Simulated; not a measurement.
Basis-set extrapolation for C$_{3}$H$_{4}$FN, SMILES `CC(F)=C=N` (PBE0-D4/def2-TZVP geometry, frozen core, the Gaussian-basis code of the program). Multiplicity 1, RHF reference.

```
                      def2-TZVPP   def2-QZVPP
                 HF  -269.859880  -269.871745
    MP2 correlation    -0.924051    -0.992785
CCSD(T) correlation    -0.988928      not run
```

Energies in hartree. Use E(X) = E(∞) + A·exp(−7.88·√X) for Hartree–Fock and E(X) = E(∞) + B·X^(−2.97) for correlation, with X = 3 and 4, and add CCSD(T) minus MP2 of the smaller set to the MP2 limit.

Q: What is the CCSD(T) energy at the basis-set limit?

A: HF limit: -269.871745 + (-0.011865) × 0.13774 = -269.87338. MP2 limit: -0.992785 + (-0.068734) × 0.74074 = -1.04370. Higher-order term: -0.988928 − (-0.924051) = -0.06488. Total: -270.98196 hartree, 349.6 kJ/mol below CCSD(T)/def2-TZVPP.

Wall-clock times of runs on this molecule (9 atoms): PBE0-D4/def2-TZVPP single point, 2.8 s; PBE0-D4/def2-TZVP vibrational analysis, 2.3 min. They ran on 2 threads of Arm Neoverse V2. The hosts were shared, and the program was a development build.
